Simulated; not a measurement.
**HF/STO-3G run of [NO2]− (nitrite)**

What is the vertical singlet–triplet gap of [NO2]− (nitrite) at HF/STO-3G? 

Program for the calculation: unnamed code.

13 further runs of the same task are left out: 11 that didn't finish, 2 set aside as unsound or not needed.

## (1) The molecule

[NO2]−: 3 atoms, total charge -1, spin state singlet. SMILES: `O=N[O-]`. Geometry: relaxed at PBE0-D4/def2-TZVPD.

Bond lengths: O1–N2 1.245 Å, N2–O3 1.245 Å. Angles: O1–N2–O3 116.8°.

## (2) A single-point energy at HF/STO-3G

The input, in.yaml:

```yaml
basis:
  gaussian:
    orbitals: STO-3G
crystal:
  periodic: [false, false, false]
  atoms:
    - {symbol: O, position_ang: [0.322840, 0.992650, 0.287620]}
    - {symbol: "N", position_ang: [0.325750, -0.245400, 0.151990]}
    - {symbol: O, position_ang: [-0.648590, -0.747260, -0.439610]}
total_charge: -1
hamiltonian:
  xc: hf
accuracy: high
```

On the command line:

```
dft run in.yaml --threads 1 --pin off --max-ram 3480MiB --events-out events.jsonl --progress --plain --runs-dir runs
```

What it wrote:

```text
Warning: RAYON_NUM_THREADS=1 ignored (pool sized by the plan → 1); use --threads N
Functional definition: HF
  name "HF"
  exchange = exact_x
  correlation = 0
252 factors; integrals over basis functions are off by at most 3.8e-8 eV
mean field evaluation 1: about -5470.6289 eV, gradient 3.2e1 eV
mean field evaluation 2: about -5470.7785 eV, gradient 3.2e1 eV
mean field evaluation 4: about -5473.7184 eV, gradient 1.3e0 eV
mean field evaluation 8: about -5473.7274 eV, gradient 5.0e-2 eV
mean field -5473.72742164 eV, -201.1557725196 hartree, gradient 1.2e-8 eV, S^2 0.000000; 0 other end points of the search recorded, 0 dependent functions left out
reference -5473.72742164 eV, -201.1557725196 hartree; 12, 12 occupied and 3, 3 virtual orbitals, 252 factors
Total energy: -5473.72742164 eV, -201.1557725196 hartree
```

Run time: 0.08 s. Hardware: 1 thread of Arm Neoverse V1, shared host.

## (3) The triplet at the same level

The input, job.yaml:

```yaml
crystal:
  periodic: [false, false, false]
  atoms:
    - {symbol: O, position_ang: [0.322840, 0.992650, 0.287620]}
    - {symbol: N, position_ang: [0.325750, -0.245400, 0.151990]}
    - {symbol: O, position_ang: [-0.648590, -0.747260, -0.439610]}
basis:
  gaussian:
    orbitals: STO-3G
hamiltonian:
  xc: hf
total_charge: -1
accuracy: high
magnetization:
  spin_polarized: true
  initial_magnetization: 2
```

On the command line:

```
dft run job.yaml --threads 1 --pin off --max-ram 3480MiB --events-out events.jsonl --progress --plain --runs-dir runs
```

What it wrote, shortened:

```text
Warning: RAYON_NUM_THREADS=1 ignored (pool sized by the plan → 1); use --threads N
[... 2 set-up lines as earlier in the session ...]
[...]
252 factors; integrals over basis functions are off by at most 3.8e-8 eV
[...]
mean field -5472.71217811 eV, -201.1184630081 hartree, gradient 2.2e-8 eV, S^2 2.006151; 8 other end points of the search recorded, 0 dependent functions left out
reference -5472.71217811 eV, -201.1184630081 hartree; 13, 11 occupied and 2, 4 virtual orbitals, 252 factors
Total energy: -5472.71217811 eV, -201.1184630081 hartree
```

It took 0.37 s on 1 thread of Arm Neoverse V1, shared host.

## (4) Summary of results

At HF/STO-3G:

| quantity | value |
| --- | --- |
| singlet: total energy | -201.15577 Eh |
| triplet: total energy | -201.11846 Eh |
| triplet: ⟨S²⟩ | 2.006 |
| vertical energy of the triplet above the singlet | 1.015 eV |

In words: At this shape the triplet lies 1.02 eV (23 kcal/mol) above the singlet. In a minimal basis such a difference can be off by several eV, whatever the method.
